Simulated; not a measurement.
A run for the program: R-PBE/def2-TZVPPD on Si2H6 (SMILES [SiH3][SiH3]) with ghost functions, monomers drawn apart or pushed together. Files ending in .json are basis or fitting sets from the Basis Set Exchange.

Input:
```yaml
crystal:
  periodic: [false, false, false]
  atoms:
    - {symbol: Si, position_ang: [-0.28799448, -1.12701746, 2.70361617]}
    - {symbol: Si, position_ang: [-0.27619360, 1.12853956, 3.35711915]}
    - {symbol: H, position_ang: [1.08501821, -1.61074753, 2.41279071]}
    - {symbol: H, position_ang: [-1.11607050, -1.33120609, 1.48854764]}
    - {symbol: H, position_ang: [-0.84672239, -1.99636079, 3.77136682]}
    - {symbol: H, position_ang: [1.10508344, 1.66087675, 3.38460513]}
    - {symbol: H, position_ang: [-0.84127147, 1.25709458, 4.72613192]}
    - {symbol: H, position_ang: [-1.10847503, 1.94489736, 2.44445730]}
basis:
  gaussian:
    orbitals: def2-TZVPPD.json
    ghost_atoms:
      - {symbol: O, position_ang: [0.76908816, 0.68805834, 0.74716409]}
      - {symbol: H, position_ang: [1.57405291, 0.16663466, 0.65640225]}
      - {symbol: H, position_ang: [0.17031394, 0.35819565, 0.06837880]}
hamiltonian:
  xc: {name: PBE}
scf: {lower_state_search: off}
```

The head of its log:

```
Functional definition: PBE
[...]
these checks for a lower state are left out or cut short: stability, starts, cluster_reference, orbital_swaps, neighbouring_geometries, increment
integrals: 0.22 GiB planned
1250 factors; their error is unknown
mean field: 1.44 GiB planned
mean field evaluation 1: about -15843.1033 eV, gradient 1.8e1 eV
mean field evaluation 2: about -15844.1081 eV, gradient 9.9e0 eV
```

### Question
What total energy does the run end on?

### Answer
-582.2723 hartree.
